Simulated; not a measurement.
Species: CHO, net charge 0, doublet state. It need not be the lowest isomer of its formula. 
Structure (B3LYP-D3(BJ)/def2-TZVP minimum search):
```
C
O 1 1.1718
H 1 1.1249 2 124.43
```
Charge 0, spin multiplicity 2.

Basis-set convergence of Hartree-Fock and MP2 correlation energies (hartree) with the program. Correlated levels leave the core frozen unless marked. UHF or UKS for open shells. Spin-orbit coupling is left out. Non-relativistic.

```tsv
basis	functions	E(HF)	E(corr, MP2)
cc-pVDZ	33	-113.25918	-0.29457
cc-pVTZ	74	-113.29288	-0.36717
cc-pVQZ	140	-113.30180	-0.39401
```

Extrapolating the two largest sets (X = 3 and 4) as X^-3: E(corr) = (64·(-0.39401) - 27·(-0.36717))/37 = -0.4136 Eh, an estimate of the basis-set limit. The largest set recovers 95.3 % of it, the smallest 71.2 %.
